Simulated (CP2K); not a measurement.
# C3H3 (cyclopropenyl radical): UHF/3-21G

Aim: the vertical electron affinity of C3H3 (cyclopropenyl radical) at UHF/3-21G, from 2 runs. 

The calculation is run with CP2K 2026.2.

6 further runs of the same task are left out: 5 that didn't finish, 1 set aside as unsound or not needed.

## Step 1: The system as given

The species is C3H3 (6 atoms), meant as a doublet with charge 0. As SMILES, `[CH]1C=C1`. The shape is that of a PBE0-D4/def2-TZVP optimisation.

Bond lengths: C1–C2 1.451 Å, C1–C3 1.451 Å, C2–C3 1.307 Å, C1–H4 1.090 Å, C2–H5 1.077 Å, C3–H6 1.077 Å. Angles: C1–C2–C3 63.2°, C2–C1–C3 53.5°, C1–C3–C2 63.2°, C1–C2–H5 148.3°, C3–C2–H5 148.5°, C2–C1–H4 129.6°, C3–C1–H4 129.6°, C1–C3–H6 148.3°, C2–C3–H6 148.5°.

## Step 2: A single-point energy at UHF/3-21G

File calc.inp:

```
&FORCE_EVAL
   METHOD QS
   &DFT
      BASIS_SET_FILE_NAME ./3_21g.basis
      POTENTIAL_FILE_NAME POTENTIAL
      CHARGE 0
      MULTIPLICITY 2
      UKS T
      &QS
         METHOD GAPW
         EPS_DEFAULT 1.0E-10
      &END
      &MGRID
         CUTOFF 280
         REL_CUTOFF 50
         NGRIDS 4
      &END
      &POISSON
         PERIODIC NONE
         POISSON_SOLVER WAVELET
      &END
      &SCF
         SCF_GUESS ATOMIC
         EPS_SCF 1.0E-07
         MAX_SCF 40
         &OT ON
            MINIMIZER CG
            PRECONDITIONER FULL_SINGLE_INVERSE
         &END
         &OUTER_SCF
            EPS_SCF 1.0E-07
            MAX_SCF 10
         &END
      &END
      &XC
         &XC_FUNCTIONAL NONE
         &END
         &HF
            FRACTION 1
            &SCREENING
               EPS_SCHWARZ 1.0E-10
               SCREEN_ON_INITIAL_P F
            &END
            &INTERACTION_POTENTIAL
               POTENTIAL_TYPE COULOMB
            &END
            &MEMORY
               MAX_MEMORY 1050
            &END
         &END
      &END
      &PRINT
         &MOMENTS
            PERIODIC F
            REFERENCE COM
            MAX_MOMENT 1
         &END
         &MO_CUBES
            NLUMO 3
            NHOMO -1
            WRITE_CUBE F
         &END
         &LOWDIN ON
         &END
         &HIRSHFELD OFF
         &END
      &END
   &END
   &SUBSYS
      &CELL
         ABC [angstrom] 13 13 13
         PERIODIC NONE
      &END
      &COORD
         C      6.011885     5.880430     5.735555
         C      7.253945     6.628580     5.675515
         C      6.838925     6.271270     6.862235
         H      5.000185     6.191360     5.475335
         H      7.999815     7.119570     5.072915
         H      7.001605     6.260120     7.927085
      &END
      &KIND C
         BASIS_SET 3-21G
         POTENTIAL ALL
         LEBEDEV_GRID 194
         RADIAL_GRID 100
      &END
      &KIND H
         BASIS_SET 3-21G
         POTENTIAL ALL
         LEBEDEV_GRID 194
         RADIAL_GRID 100
      &END
   &END
&END
&GLOBAL
   PROJECT_NAME calc
   RUN_TYPE ENERGY
   PRINT_LEVEL MEDIUM
&END
```

Started as:

```console
OMP_NUM_THREADS=1 cp2k.psmp calc.inp > calc.out
```

Output:

```text
CP2K| version string:                                       CP2K version 2026.2
[...]
 GLOBAL| Method name                                                        CP2K
[...]
 GLOBAL| Run type                                                         ENERGY
[...]
 DFT| Spin unrestricted (spin-polarized) Kohn-Sham calculation               UKS
 DFT| Multiplicity                                                             2
[...]
 DFT| Charge                                                                   0
[...]
 QS| Method:                                                                GAPW
[...]
 QS| Density cutoff [a.u.]:                                                140.0
[...]
 QS| Relative density cutoff [a.u.]:                                        25.0
[...]
                             - Atoms:                                          6
[...]
                             - Spherical basis functions:                     33
[...]
 Number of electrons:                                                         11
[...]
     1 OT CG       0.80E-01    2.3     0.40576840      -111.5790883374 -1.12E+02
[...]
    40 OT CG       0.87E-01    2.0     0.00000010      -114.5279951204 -2.70E-13
  *** SCF run converged in    40 steps ***
[...]
  Overlap energy of the core charge distribution:               0.00001210231215
  Self energy of the core charge distribution:                -91.56966173376182
  Core Hamiltonian energy:                                    -20.12446207241360
  Hartree energy:                                              38.03747649279120
  Exchange-correlation energy:                                  0.00000000000000
  Hartree-Fock Exchange energy:                               -16.47912393061071
[...]
                     Mulliken Population Analysis
 #  Atom  Element  Kind  Atomic population (alpha,beta) Net charge  Spin moment
       1     C        1         3.574386     2.564701    -0.139087     1.009684
       2     C        1         3.141005     3.138893    -0.279898     0.002112
       3     C        1         3.146274     3.133975    -0.280249     0.012299
       4     H        2         0.405130     0.406896     0.187974    -0.001767
       5     H        2         0.366760     0.377574     0.255665    -0.010814
       6     H        2         0.366445     0.377960     0.255595    -0.011515
 # Total charge and spin       11.000000    10.000000    -0.000000     1.000000
[...]
  Dipole moment [Debye]
    X=  0.5857569E+00 Y=  0.1050411E+01 Z=  0.5183855E+00  Total=      1.3096560
[...]
 HOMO - LUMO gap [eV] :   16.291804
 ENERGY| Total FORCE_EVAL ( QS ) energy [hartree]           -114.527995120445638
[...]
```

Run time: 12 min. Hardware: 1 thread of Intel Xeon Platinum 8488C (Sapphire Rapids), shared host; peak memory 0.95 GiB.

## Step 3: The singlet anion, same level

File calc.inp:

```
&GLOBAL
   PROJECT calc
   RUN_TYPE ENERGY
   PRINT_LEVEL MEDIUM
&END GLOBAL

&FORCE_EVAL
   METHOD QUICKSTEP
   &DFT
      BASIS_SET_FILE_NAME ./3_21g.basis
      POTENTIAL_FILE_NAME POTENTIAL
      CHARGE -1
      MULTIPLICITY 1
      &QS
         METHOD GAPW
         EPS_DEFAULT 1.0E-10
      &END QS
      &MGRID
         CUTOFF 280
         REL_CUTOFF 50
         NGRIDS 4
      &END MGRID
      &POISSON
         PERIODIC NONE
         POISSON_SOLVER WAVELET
      &END POISSON
      &SCF
         SCF_GUESS ATOMIC
         EPS_SCF 1.0E-07
         MAX_SCF 150
         ADDED_MOS 10
         &DIAGONALIZATION
            ALGORITHM STANDARD
         &END DIAGONALIZATION
         &MIXING
            METHOD DIRECT_P_MIXING
            ALPHA 0.4
         &END MIXING
      &END SCF
      &XC
         &XC_FUNCTIONAL NONE
         &END XC_FUNCTIONAL
         &HF
            FRACTION 1
            &SCREENING
               EPS_SCHWARZ 1.0E-10
               SCREEN_ON_INITIAL_P F
            &END SCREENING
            &INTERACTION_POTENTIAL
               POTENTIAL_TYPE COULOMB
            &END INTERACTION_POTENTIAL
            &MEMORY
               MAX_MEMORY 1050
            &END MEMORY
         &END HF
      &END XC
      &PRINT
         &MOMENTS
            PERIODIC F
            REFERENCE COM
            MAX_MOMENT 1
         &END MOMENTS
         &MO ON
            ENERGIES T
            OCCUPATION_NUMBERS T
            NDIGITS 6
            &EACH
               QS_SCF 0
            &END EACH
            ADD_LAST NUMERIC
         &END MO
         &LOWDIN ON
         &END LOWDIN
         &HIRSHFELD OFF
         &END HIRSHFELD
      &END PRINT
   &END DFT
   &SUBSYS
      &CELL
         ABC [angstrom] 13 13 13
         PERIODIC NONE
      &END CELL
      &COORD
         C     -0.672510    -0.511460    -0.389220
         C      0.569550     0.236690    -0.449260
         C      0.154530    -0.120620     0.737460
         H     -1.684210    -0.200530    -0.649440
         H      1.315420     0.727680    -1.051860
         H      0.317210    -0.131770     1.802310
      &END COORD
      &TOPOLOGY
         &CENTER_COORDINATES
         &END CENTER_COORDINATES
      &END TOPOLOGY
      &KIND C
         BASIS_SET 3-21G
         POTENTIAL ALL
         LEBEDEV_GRID 194
         RADIAL_GRID 100
      &END KIND
      &KIND H
         BASIS_SET 3-21G
         POTENTIAL ALL
         LEBEDEV_GRID 194
         RADIAL_GRID 100
      &END KIND
   &END SUBSYS
&END FORCE_EVAL
```

Started as:

```console
OMP_NUM_THREADS=1 cp2k.psmp calc.inp > calc.out
```

Output:

```text
CP2K| version string:                                       CP2K version 2026.2
[...]
 GLOBAL| Method name                                                        CP2K
[...]
 GLOBAL| Run type                                                         ENERGY
[...]
 DFT| Spin restricted Kohn-Sham (RKS) calculation                            RKS
 DFT| Multiplicity                                                             1
[...]
 DFT| Charge                                                                  -1
[...]
 QS| Method:                                                                GAPW
[...]
 QS| Density cutoff [a.u.]:                                                140.0
[...]
 QS| Relative density cutoff [a.u.]:                                        25.0
[...]
                             - Atoms:                                          6
[...]
                             - Spherical basis functions:                     33
[...]
 Number of electrons:                                                         22
[...]
     1 P_Mix/Diag. 0.40E+00    2.1     0.65878588      -119.4813996434 -1.19E+02
[...]
    18 DIIS/Diag.  0.53E-07    1.5     0.00000005      -114.3878762484 -1.28E-13
  *** SCF run converged in    18 steps ***
[...]
  Overlap energy of the core charge distribution:               0.00001210231215
  Self energy of the core charge distribution:                -91.56966173376182
  Core Hamiltonian energy:                                    -19.72704568111096
  Hartree energy:                                              38.07702594385883
  Exchange-correlation energy:                                  0.00000000000000
  Hartree-Fock Exchange energy:                               -16.76950911827811
[...]
                     Mulliken Population Analysis
 #  Atom  Element  Kind  Atomic population                           Net charge
       1     C        1          6.422512                             -0.422512
       2     C        1          6.379517                             -0.379517
       3     C        1          6.379557                             -0.379557
       4     H        2          1.035486                             -0.035486
       5     H        2          0.891467                              0.108533
       6     H        2          0.891461                              0.108539
 # Total charge                             22.000000                 -1.000000
[...]
  Dipole moment [Debye]
    X=  0.2373635E+01 Y=  0.2771507E+01 Z=  0.1664506E+01  Total=      4.0107323
 ENERGY| Total FORCE_EVAL ( QS ) energy [hartree]           -114.387876248366354
[...]
```

Run time: 30 s. Hardware: 1 thread of Intel Xeon Platinum 8488C (Sapphire Rapids), shared host; peak memory 0.89 GiB.

## Step 4: Results

Level: UHF/3-21G.

| quantity | value |
| --- | --- |
| doublet C3H3: total energy | -114.52800 Eh |
| doublet C3H3: dipole moment | 1.31 D |
| doublet C3H3: HOMO energy (highest over α and β) | -7.72 eV |
| doublet C3H3: LUMO energy (lowest over α and β) | 4.34 eV |
| doublet C3H3: ⟨S²⟩ | 0.758 |
| singlet anion: total energy | -114.38788 Eh |
| singlet anion: HOMO energy | 2.47 eV |
| singlet anion: LUMO energy | 11.42 eV |
| singlet anion: HOMO–LUMO gap (to an unbound level, set by the basis) | 8.95 eV |
| vertical electron affinity (to the singlet anion) | -3.813 eV |

What this shows: The anion lies 3.81 eV (88 kcal/mol) above the neutral: the electron isn't bound at this level, and such a value depends on the basis. Without diffuse functions anions come out too high. Hartree–Fock misses the correlation that binds many anions. The HOMO (singlet anion) lies at positive energy, 2.47 eV: the electron is unbound at this level or held by a compact basis; values depend on the basis.
